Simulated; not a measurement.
in.yaml

```yaml
crystal:
  periodic: [false, false, false]
  atoms:
    - {symbol: W, position_ang: [0.000000, 0.000000, 0.000000]}
    - {symbol: O, position_ang: [0.000000, 0.000000, 1.631200]}
basis:
  gaussian: {orbitals: def2-SVP}
total_charge: 1
magnetization: {spin_polarized: true, initial_magnetization: 1}
correlation: {method: ccsdt_q, electrons: outside_noble_gas}
```

```sh
$ dft run in.yaml --threads 1 --pin off --events-out ev --progress --plain --max-ram 2393MiB
```

Log:

```
814 factors; integrals over basis functions are off by at most 1.1e-7 eV
mean field evaluation 1: about -3815.6234 eV, gradient 6.1e1 eV
mean field evaluation 2: about -3815.7210 eV, gradient 6.1e1 eV
mean field evaluation 4: about -3831.0882 eV, gradient 4.3e0 eV
mean field evaluation 8: about -3831.2879 eV, gradient 5.8e-1 eV
mean field evaluation 16: about -3831.3766 eV, gradient 7.4e-2 eV
mean field evaluation 32: about -3828.2456 eV, gradient 1.9e1 eV
mean field evaluation 64: about -3763.2052 eV, gradient 1.3e2 eV
mean field evaluation 96: about -3831.4021 eV, gradient 6.5e-1 eV
mean field evaluation 128: about -3830.6792 eV, gradient 1.1e1 eV
mean field evaluation 160: about -3832.5419 eV, gradient 1.3e-4 eV
...
mean field -3832.77582886 eV, -140.8519137617 hartree, gradient 2.9e-6 eV, S^2 1.827882; 30 other end points of the search recorded, 0 dependent functions left out
determinant -3832.77582886 eV, -140.8519137617 hartree, with singles and doubles -3841.25026830 eV, -141.1633436670 hartree
determinant -3832.54187735 eV, -140.8433162024 hartree, with singles and doubles -3841.12350374 eV, -141.1586851555 hartree
determinant -3832.09856112 eV, -140.8270246315 hartree, with singles and doubles -3840.99106985 eV, -141.1538182996 hartree
determinant -3831.75928999 eV, -140.8145566475 hartree, with singles and doubles -3840.27146598 eV, -141.1273733454 hartree
determinant -3831.22190707 eV, -140.7948081894 hartree, with singles and doubles -3839.18633434 eV, -141.0874954932 hartree
determinant -3831.07129806 eV, -140.7892734102 hartree, with singles and doubles -3839.06621519 eV, -141.0830811956 hartree
determinant -3831.02851411 eV, -140.7877011290 hartree, with singles and doubles -3839.08680934 eV, -141.0838380169 hartree
determinant -3830.97035390 eV, -140.7855637808 hartree, with singles and doubles -3838.96762456 eV, -141.0794580570 hartree
determinant -3830.95104096 eV, -140.7848540434 hartree, with singles and doubles -3839.80828317 eV, -141.1103516909 hartree
determinant -3830.91794608 eV, -140.7836378291 hartree, with singles and doubles -3838.96875279 eV, -141.0794995184 hartree
determinant -3830.69129857 eV, -140.7753086867 hartree, with singles and doubles -3838.83142870 eV, -141.0744529512 hartree
determinant -3830.50995325 eV, -140.7686443691 hartree, with singles and doubles -3838.69633665 eV, -141.0694884102 hartree
determinant -3830.45446464 eV, -140.7666052001 hartree, with singles and doubles -3838.77051657 eV, -141.0722144719 hartree
determinant -3830.22490412 eV, -140.7581690069 hartree, with singles and doubles -3838.62314794 eV, -141.0667987746 hartree
determinant -3830.18046327 eV, -140.7565358355 hartree, with singles and doubles -3838.38885336 eV, -141.0581886076 hartree
determinant -3832.77582886 eV, -140.8519137617 hartree, with singles and doubles -3841.50188798 eV, -141.1725905197 hartree
determinant -3832.54187735 eV, -140.8433162024 hartree, with singles and doubles -3841.47169698 eV, -141.1714810209 hartree
determinant -3832.09856112 eV, -140.8270246315 hartree, with singles and doubles -3841.39163661 eV, -141.1685388567 hartree
determinant -3831.55750887 eV, -140.8071413280 hartree, with singles and doubles -3840.11231744 eV, -141.1215247442 hartree
determinant -3831.37660840 eV, -140.8004933584 hartree, with singles and doubles -3840.32584720 eV, -141.1293718182 hartree
5 core orbitals not correlated: weight in the atoms' cores, before any rotation towards them, 0.968 or more for the frozen orbitals, at most 0.026 for the correlated occupied ones
reference -3832.77582886 eV, -140.8519137617 hartree; 6, 5 occupied and 35, 36 virtual orbitals, 814 factors
second order -8.86038522 eV of doubles, -0.00000000 eV of singles
...
cycle  42  -9.58100361 eV  change   -6.1e-7 eV  update   4.0e-7
cycle  43  -9.58100407 eV  change   -4.6e-7 eV  update   3.2e-7
cycle  44  -9.58100452 eV  change   -4.5e-7 eV  update   2.2e-7
cycle  45  -9.58100485 eV  change   -3.3e-7 eV  update   1.8e-7
cycle  46  -9.58100517 eV  change   -3.2e-7 eV  update   1.8e-7
cycle  47  -9.58100536 eV  change   -1.9e-7 eV  update   1.6e-7
cycle  48  -9.58100551 eV  change   -1.6e-7 eV  update   1.4e-7
cycle  49  -9.58100551 eV  change    2.3e-9 eV  update   1.7e-7
cycle  50  -9.58100567 eV  change   -1.5e-7 eV  update   1.0e-7
cycle  51  -9.58100562 eV  change    4.8e-8 eV  update   9.8e-8
perturbative correction -0.08139690 eV, -0.0029912809 hartree
WARN: the results are in doubt because among natural orbitals full CI differs from the method by +1.566 eV
Total energy: -3842.43823137 eV, -141.2070005048 hartree
In doubt: among natural orbitals full CI differs from the method by +1.566 eV
```

The determinant's ⟨S²⟩ is 1.83 against 0.75 for a pure state.

Ran on 1 thread of Arm Neoverse V1, shared host: 82 s wall, 0.42 GiB peak host memory.
